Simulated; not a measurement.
The input, for the program:

```yaml
crystal:
  periodic: [false, false, false]
  atoms:
    - {symbol: Si, position_ang: [0.000000, -0.086402, 0.646481]}
    - {symbol: C, position_ang: [0.000000, 0.079187, -1.230736]}
    - {symbol: H, position_ang: [0.000000, 1.148798, 1.480897]}
    - {symbol: H, position_ang: [0.000000, -0.911108, -1.689492]}
    - {symbol: H, position_ang: [0.890815, 0.613122, -1.569773]}
    - {symbol: H, position_ang: [-0.890815, 0.613122, -1.569773]}
basis:
  gaussian: {orbitals: cc-pVDZ}
magnetization: {spin_polarized: false}
hamiltonian: {xc: hf}
output: {orbitals: {seedname: orbitals}}
```

```sh
$ dft run in.yaml --threads 1 --pin off --events-out ev --progress --plain --max-ram 2393MiB
```

Output:

```
487 factors; integrals over basis functions are off by at most 1.3e-3 eV
mean field evaluation 1: about -8952.5831 eV, gradient 2.1e1 eV
mean field evaluation 2: about -8952.5842 eV, gradient 2.1e1 eV
mean field evaluation 4: about -8953.8834 eV, gradient 2.0e0 eV
mean field evaluation 8: about -8953.9072 eV, gradient 1.1e-4 eV
mean field -8953.90720894 eV, -329.0500207522 hartree, gradient 1.2e-5 eV, S^2 0.000000; 0 other end points of the search recorded, 0 dependent functions left out
reference -8953.90720894 eV, -329.0500207522 hartree; 12, 12 occupied and 40, 40 virtual orbitals, 487 factors
Total energy: -8953.90720894 eV, -329.0500207522 hartree
```

Ran on 1 thread of AMD EPYC 7B13, shared host: 0.27 s wall, 0.19 GiB peak host memory.
